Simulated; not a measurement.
Ideal-gas functions of `N=C(F)CCl` at 800 K and 1 bar, from a frequency run at PBE0-D4/def2-TZVP.

Molar mass 95.5 g/mol, point group Cs (symmetry number 1), electronic degeneracy 1, moments of inertia 50.1, 220.415, 267.364 u Å². Harmonic wavenumbers (cm⁻¹, unscaled): 106, 232, 397, 514, 594, 817, 890, 924, 957, 1034, 1197, 1249, 1364, 1452, 1829, 3097, 3151, 3535.

Use S(trans) = R[1.5 ln M + 2.5 ln T − 1.1517]; rotational temperatures θ = 24.2544 K / I; S(rot) = R[ln(√π/σ · √(T³/θAθBθC)) + 1.5]; for each mode x = 1.438777 ν̃/T, S = R[x/(eˣ − 1) − ln(1 − e⁻ˣ)] and H = RT x/(eˣ − 1); 1 cm⁻¹ = 0.0119627 kJ/mol; R = 8.31446 J/(mol·K).

Q: By hand: the entropy, in J/(mol·K).

A: Translation 186.2. Rotation: θ = 0.4841, 0.11, 0.0907 K, giving 122.8. Vibration, mode by mode: 22.11, 15.64, 11.29, 9.26, 8.15, 5.82, 5.24, 4.99, 4.76, 4.26, 3.38, 3.14, 2.67, 2.35, 1.37, 0.21, 0.19, 0.11, in all 104.9. Electronic 0.0. Sum 413.9 J/(mol·K).

Q: By hand: H − E and G − E in kJ/mol, counted from the electronic energy.

A: Zero-point energy ½ × 23339 × 0.0119627 = 139.6; thermal vibration 44.5; translation, rotation and pV give 4 RT = 26.6. H − E = 210.7 kJ/mol, and G − E = 210.7 − 800 × 413.9/1000 = -120.4 kJ/mol.

Vibration gives 25 % of the entropy, 22.1 J/(mol·K) of it from the mode under 150 cm⁻¹: soft modes count most, and the harmonic formula is weakest for them. The sum counts one conformer and one mirror image; others add a mixing term.

Wall-clock times of runs on this molecule (8 atoms): PBE0-D4/def2-TZVP relaxation, 35 s; PBE0-D4/def2-TZVP vibrational analysis, 2.4 min. They ran on 2 threads of Arm Neoverse V1. The hosts were shared, so the times are rough. The program was a development build.
